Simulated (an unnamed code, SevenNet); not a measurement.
**Lattice parameter a of cubic perovskite KNbO₃ (cubic high-temperature phase) at several levels of theory**

No measured value is used here.

```tsv
level (code)	value (Å)
SevenNet-l3i5 (SevenNet)	4.057
LDA (unnamed code)	3.954
PBE (unnamed code)	4.026
HSE06 (unnamed code)	[?]
```

Task: What belongs in the gaps?

Result: 
- HSE06 (unnamed code), value (Å): 3.981

SevenNet-l3i5, LDA, PBE, HSE06: the relaxation could not lower the start's symmetry, so the cell can be a saddle point above a distorted one. Cutoffs and k meshes differ between the levels. The unnamed code's density-functional and Hartree–Fock values are scalar-relativistic unless marked +SOC, with PAW data made under PBE.

Machine-learned potentials (SevenNet-l3i5) are trained on DFT data, which may include these solids.
